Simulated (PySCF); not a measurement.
CH3, charge +1, singlet, geometry from GFN2-xTB (a state made from the parent by changing its charge).

Here is a job for PySCF.
```python
from pyscf import gto, scf, mp

mol = gto.Mole()
mol.atom = '''
    C     0.000000    0.000000    0.000000
    H     1.080145   -0.221601    0.001602
    H    -0.731980   -0.824630   -0.003806
    H    -0.348166    1.046231    0.002204
'''
mol.basis = 'def2-svp'
mol.charge = 1
mol.spin = 0
mol.verbose = 4
mol.build()

mf = scf.RHF(mol)
mf.kernel()

pt = mp.MP2(mf)
pt.kernel()
print('E(MP2) = %.10f' % pt.e_tot)
```

### Question
What is the computed nuclear repulsion energy (MP2/def2-SVP (PySCF))?

### Answer
9.4697 Eh

### Question
What is the computed total energy (MP2/def2-SVP)?

### Answer
-39.3118 Eh

### Question
Estimate the SCF-reference HOMO-LUMO gap that MP2/def2-SVP returns for this input.

### Answer
18.08 eV

### Question
What number of basis functions does MP2/def2-SVP give?

### Answer
29

### Question
What is the computed SCF-reference Mulliken (on the basis functions themselves) charges in atom order (MP2/def2-SVP)?

### Answer
C1 0.31, H2 0.23, H3 0.23, H4 0.23

### Question
What is the computed SCF-reference HOMO energy (MP2/def2-SVP)?

### Answer
-25.75 eV
